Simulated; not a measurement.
System: C$_{6}$H$_{13}$S, net charge 0, doublet state. It need not be the lowest isomer of its formula. SMILES: [CH2]SCCCCC
Geometry from a B3LYP-D3(BJ)/def2-TZVP optimisation:
```xyz
20

C     -3.9821     0.6322    -0.4596
C     -2.6000     0.8814     0.1369
C     -1.5633    -0.1477    -0.3081
C     -0.1783     0.1009     0.2860
C      0.8409    -0.9373    -0.1677
S      2.5108    -0.6890     0.5110
C      3.0243     0.7064    -0.3216
H     -4.7024     1.3808    -0.1250
H     -3.9507     0.6648    -1.5513
H     -4.3638    -0.3499    -0.1699
H     -2.2545     1.8820    -0.1417
H     -2.6649     0.8758     1.2296
H     -1.4971    -0.1435    -1.4019
H     -1.9067    -1.1501    -0.0285
H      0.1721     1.0965     0.0025
H     -0.2343     0.0935     1.3779
H      0.9227    -0.9611    -1.2566
H      0.5503    -1.9368     0.1604
H      3.9738     1.1314    -0.0366
H      2.5341     1.0260    -1.2292
```
Charge 0, spin multiplicity 2.


Quantity: enthalpy of formation at 298 K (from the atomisation energy, B3LYP-D3(BJ)/def2-TZVP harmonic zero-point and thermal terms from the program, and the atoms' enthalpies of formation in the G2/97 table; no spin-orbit terms, and no core term in the frozen-core levels), in eV. Cores are frozen in the correlated levels unless marked. Open shells are spin-unrestricted. No spin-orbit coupling. Non-relativistic. The coupled-cluster limit lacks core correlation, which all-electron functionals hold. CBS marks a two-point X^-3 extrapolation of the correlation energy; Hartree-Fock from the larger set. The bracket is a focal-point correction in the basis named.

```
level                                                                 program  enthalpy of formation at 298 K (eV)
-------------------------------------------------------------  --------------  -----------------------------------
HF/6-31G                                                              unnamed                                23.61
HF/cc-pV(D+d)Z                                                        unnamed                                21.23
HF/cc-pV(T+d)Z                                                        unnamed                                20.34
BLYP/def2-TZVPD                                                       unnamed                                 1.92
revPBE-D4/def2-TZVPD                                          unnamed + dftd4                                 0.58
r2SCAN-D4/def2-TZVPD                                          unnamed + dftd4                                 0.21
PBE0-D4/def2-TZVPD                                            unnamed + dftd4                                -0.16
PBE0/def2-TZVPD                                                       unnamed                                 0.20
PBE0/def2-QZVPP                                                       unnamed                                 0.11
r2SCAN0/def2-TZVPD                                                    unnamed                                 1.04
HSE06-D4/def2-TZVPD                                           unnamed + dftd4                                -0.21
LC-wPBE-D4/def2-TZVPD                                         unnamed + dftd4                                 0.18
LC-wPBE/def2-TZVPD                                                    unnamed                                 0.66
B2GP-PLYP-D3(BJ)/def2-TZVPD                                   unnamed + dftd3                                 1.49
B2PLYP-D3(BJ)/def2-TZVPD                                      unnamed + dftd3                                 1.28
MP2/cc-pV(D+d)Z                                                       unnamed                                 5.45
RI-MP2/CBS(cc-pV(T+d)Z,cc-pV(Q+d)Z)                                   unnamed                                -0.12
SCS-MP2/6-31G                                                         unnamed                                11.91
CCSD(T)/6-31G                                                         unnamed                                11.69
RI-MP2/CBS(cc-pV(T+d)Z,cc-pV(Q+d)Z)+[CCSD(T)-MP2]/cc-pV(D+d)Z         unnamed                                 0.49
RI-MP2/CBS(cc-pV(T+d)Z,cc-pV(Q+d)Z)+[CCSD(T)-MP2]/cc-pV(T+d)Z         unnamed                                 0.55
```
